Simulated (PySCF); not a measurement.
**Static response to an electric field**

C3H5N3.
Atom-mapped SMILES: `[CH3:1][c:2]1[cH:3][n:4][n:5][nH:6]1` (hydrogens: H7, H8, H9 on C1; H10 on C3; H11 on N6)

Cartesian coordinates in Å at the GFN2-xTB, normal-mode sample at 300 K level; atoms count from 1:
```xyz
11
C3H5N3 angstrom
C     -1.4530    0.0747    0.0493
C     -0.0173   -0.0360   -0.1277
C      0.7751   -1.0787    0.2505
N      2.0993   -0.7201    0.2466
N      2.1130    0.5023   -0.1135
N      0.8637    0.9520   -0.3361
H     -2.0164   -0.7445    0.2885
H     -1.9805    0.6571   -0.8462
H     -1.5618    0.7169    0.9867
H      0.4181   -2.0034    0.6395
H      0.6736    1.9046   -0.6042
```

Level: wB97X-D/def2-SVPD (PySCF), static field, nuclei fixed, core orbitals frozen in the response. The polarisability tensor in these axes (au):

```
x   66.91 -2.38  1.52
y   -2.38 56.41 -5.34
z    1.52 -5.34 40.95
```

**Question.** Diagonalise the tensor; give its mean and Δα, where Δα² is half the sum of the squared differences of the eigenvalues.

**Answer.** Principal values 39.26, 57.30 and 67.70 au; mean 54.75 au = 8.11 Å³ = 9.03 × 10⁻⁴⁰ C²·m²/J; Δα = 24.92 au (46 % of the mean).

**Question.** What is the dipole moment, and where does it point?

**Answer.** (-4.78, 1.64, -0.31) D, 5.06 D in size, pointing from the negative to the positive side. Measured along this direction, the outermost atoms are N4 at the negative end and H8 at the positive end.

**Question.** What depolarisation ratio follows for Rayleigh scattering of linearly polarised light, taking the static tensor?

**Answer.** ρ = 3Δα²/(45ᾱ² + 4Δα²) = 1862.7/(134900 + 2483.6) = 0.0136.

**Question.** Find the Langevin capture rate constant for NH4+ (18.034 u) meeting this molecule (83.048 u), k = 2.342 × 10⁻⁹ cm³/s × √(α in Å³ / reduced mass in u).

**Answer.** The reduced mass is 14.82 u, so k = 1.73 × 10⁻⁹ cm³/s. The formula leaves out the permanent dipole, which adds to the capture rate.

**Question.** How large is μ²/3kT at 500 K beside α?

**Answer.** In Gaussian units μ²/3kT = 123.68 Å³ against 8.11 Å³, a ratio of 15.24; the Debye molar polarisation (4π/3)N_A(α + μ²/3kT) is 332.5 cm³/mol, leaving out the vibrational part.

This is a thermally displaced structure (GFN2-xTB, normal-mode sample at 300 K), isolated molecule.

The run behind these numbers computed excited states as well. On an Arm Neoverse V1 with one thread, no GPU (shared host), this took 15 s and 0.72 GiB of memory at its peak.
